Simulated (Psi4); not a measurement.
# C3H5Cl (SMILES C=C(C)Cl) at B3LYP/cc-pVDZ (ints tolerance 1e-06, sweep point 3)

What is the vertical singlet–triplet gap of C3H5Cl at B3LYP/cc-pVDZ (ints tolerance 1e-06, sweep point 3)? 

The calculation is run with Psi4 1.11.

4 further runs of the same task are left out: 4 set aside as unsound or not needed.

### 1 The structure to begin with

The species is C3H5Cl (9 atoms), meant as a singlet with charge 0. As SMILES, `C=C(C)Cl`. Geometry: relaxed at PBE0-D4/def2-TZVP.

Bond lengths: C1–C2 1.323 Å, C2–C3 1.486 Å, C2–Cl4 1.739 Å, C1–H5 1.081 Å, C1–H6 1.083 Å, C3–H7 1.093 Å, C3–H8 1.093 Å, C3–H9 1.091 Å. Some angles: C1–C2–C3 126.4°, C1–C2–Cl4 119.8°, C3–C2–Cl4 113.8°, C2–C1–H5 122.1°, C2–C1–H6 119.5°, C2–C3–H7 110.6°, C2–C3–H8 110.6°, C2–C3–H9 110.3°, H5–C1–H6 118.4°, H7–C3–H8 107.3°.

### 2 A single-point energy at B3LYP/cc-pVDZ (ints tolerance 1e-06, sweep point 3)

Input file calc.inp:

```
memory 1.6 GB

molecule {
  0 1
  C     -0.43711255     2.46091474    -0.89603254
  C     -0.36004952    -0.03705753    -0.80753666
  C      0.61064610    -1.60065472     1.31421003
  Cl    -1.46869514    -1.79866022    -3.35146708
  H     -1.17465376     3.46691045    -2.51463966
  H      0.25596340     3.54917022     0.69360508
  H     -0.86882048    -2.84923456     2.03355318
  H      2.16953787    -2.79807968     0.68066045
  H      1.27320298    -0.39332760     2.84766609
  units au
  symmetry c1
}

set {
  basis cc-pVDZ
  reference rks
  puream true
  scf_type direct
  dft_radial_points 99
  dft_spherical_points 590
  ints_tolerance 1e-06
  maxiter 60
}

result, w = energy("b3lyp", return_wfn=True)
```

On the command line:

```bash
psi4 -n 1 calc.inp calc.out
```

calc.out:

```text
[...]
  Running in c1 symmetry.
[...]
  Nuclear repulsion =  149.772381533680829
[...]
  Multiplicity = 1
[...]
  Nalpha       = 20
  Nbeta        = 20
[...]
    Number of basis functions: 85
[...]
   @DF-RKS iter   1:  -577.20144141695414   -7.32065e-02   9.02523e-03 DIIS/ADIIS
[...]
   @RKS iter  11:  -577.53209892586892   -1.38098e-07   6.89278e-07 DIIS
[...]
    Orbital Energies [Eh]
    ---------------------
    Doubly Occupied:
       1A   -101.538082     2A    -10.249744     3A    -10.199824
       4A    -10.189059     5A     -9.457127     6A     -7.219369
       7A     -7.210183     8A     -7.209620     9A     -0.881205
      10A     -0.766652    11A     -0.708981    12A     -0.547140
      13A     -0.478167    14A     -0.455262    15A     -0.437437
      16A     -0.393443    17A     -0.375342    18A     -0.345249
      19A     -0.307177    20A     -0.254571
[...]
  @RKS Final Energy:  -577.53209892586892
   => Energetics <=
    Nuclear Repulsion Energy =            149.7723815336808286
    One-Electron Energy =               -1089.4331194651647365
    Two-Electron Energy =                 399.5713859387542470
    DFT Exchange-Correlation Energy =     -37.4427469331392331
    Empirical Dispersion Energy =           0.0000000000000000
    VV10 Nonlocal Energy =                  0.0000000000000000
    Total Energy =                       -577.5320989258689224
[...]
 Multipole Moments:
 ------------------------------------------------------------------------------------
     Multipole            Electronic (a.u.)      Nuclear  (a.u.)        Total (a.u.)
 ------------------------------------------------------------------------------------
 L = 1.  Multiply by 2.5417464519 to convert [e a0] to [Debye]
 Dipole X            :         -2.6586058            2.8962868            0.2376810
 Dipole Y            :         -2.5518394            2.7217043            0.1698649
 Dipole Z            :         -6.0426500            6.5806737            0.5380237
 Magnitude           :                                                    0.6122220
[...]
```

Wall time 17 s (1 thread of Intel Xeon 6975P-C (Granite Rapids), shared host); peak memory 0.88 GiB.

### 3 The triplet

Input file job.inp:

```
memory 1600 mb

molecule {
  0 3
  C     -0.43711255     2.46091474    -0.89603254
  C     -0.36004952    -0.03705753    -0.80753666
  C      0.61064610    -1.60065472     1.31421003
  Cl    -1.46869514    -1.79866022    -3.35146708
  H     -1.17465376     3.46691045    -2.51463966
  H      0.25596340     3.54917022     0.69360508
  H     -0.86882048    -2.84923456     2.03355318
  H      2.16953787    -2.79807968     0.68066045
  H      1.27320298    -0.39332760     2.84766609
  units au
  symmetry c1
}

set basis cc-pVDZ
set reference uks
set puream true
set scf_type direct
set dft_radial_points 99
set dft_spherical_points 590
set ints_tolerance 1e-06
set maxiter 100

result = energy('b3lyp')
```

On the command line:

```bash
psi4 -i job.inp -o job.out -n 1
```

job.out:

```text
[...]
  Running in c1 symmetry.
[...]
  Nuclear repulsion =  149.772381533680829
[...]
  Multiplicity = 3
[...]
  Nalpha       = 21
  Nbeta        = 19
[...]
    Number of basis functions: 85
[...]
   @DF-UKS iter   1:  -576.78836178881761    3.39873e-01   1.12294e-02 ADIIS/DIIS
[...]
   @UKS iter  13:  -577.37338674073692   -2.20342e-07   6.65027e-07 DIIS
[...]
   @S^2 Observed:                2.006769456E+00
[...]
    Orbital Energies [Eh]
    ---------------------
    Alpha Occupied:
       1A   -101.552167     2A    -10.228571     3A    -10.195131
       4A    -10.194824     5A     -9.469700     6A     -7.230774
       7A     -7.225362     8A     -7.221881     9A     -0.893204
      10A     -0.782361    11A     -0.716460    12A     -0.556998
      13A     -0.484687    14A     -0.458295    15A     -0.447927
      16A     -0.394579    17A     -0.377258    18A     -0.364648
      19A     -0.314823    20A     -0.300254    21A     -0.100683
    Alpha Virtual:
      22A      0.038837    23A      0.067156    24A      0.105141
      25A      0.126762    26A      0.135792    27A      0.146845
[...]
  @UKS Final Energy:  -577.37338674073692
   => Energetics <=
    Nuclear Repulsion Energy =            149.7723815336808286
    One-Electron Energy =               -1089.1329988871868863
    Two-Electron Energy =                 399.4657928866001839
    DFT Exchange-Correlation Energy =     -37.4785622738310309
    Empirical Dispersion Energy =           0.0000000000000000
    VV10 Nonlocal Energy =                  0.0000000000000000
    Total Energy =                       -577.3733867407369189
[...]
 Multipole Moments:
 ------------------------------------------------------------------------------------
     Multipole            Electronic (a.u.)      Nuclear  (a.u.)        Total (a.u.)
 ------------------------------------------------------------------------------------
 L = 1.  Multiply by 2.5417464519 to convert [e a0] to [Debye]
 Dipole X            :         -2.7149345            2.8962868            0.1813523
 Dipole Y            :         -2.5786326            2.7217043            0.1430717
 Dipole Z            :         -6.1695836            6.5806737            0.4110901
 Magnitude           :                                                    0.4715434
[...]
```

Run time: 26 s. Hardware: 1 thread of Intel Xeon 6975P-C (Granite Rapids), shared host; peak memory 0.87 GiB.

### 4 Summary of results

Level: B3LYP/cc-pVDZ (ints tolerance 1e-06, sweep point 3).

| quantity | value |
| --- | --- |
| singlet: total energy | -577.53210 Eh |
| singlet: dipole moment | 1.56 D |
| singlet: HOMO energy | -6.93 eV |
| singlet: LUMO energy | 0.09 eV |
| singlet: HOMO–LUMO gap | 7.01 eV |
| triplet: total energy | -577.37339 Eh |
| triplet: dipole moment | 1.20 D |
| triplet: HOMO energy (highest over α and β) | -2.74 eV |
| triplet: ⟨S²⟩ | 2.007 |
| vertical energy of the triplet above the singlet | 4.319 eV |

What this shows: At this shape the triplet lies 4.32 eV (417 kJ/mol) above the singlet.
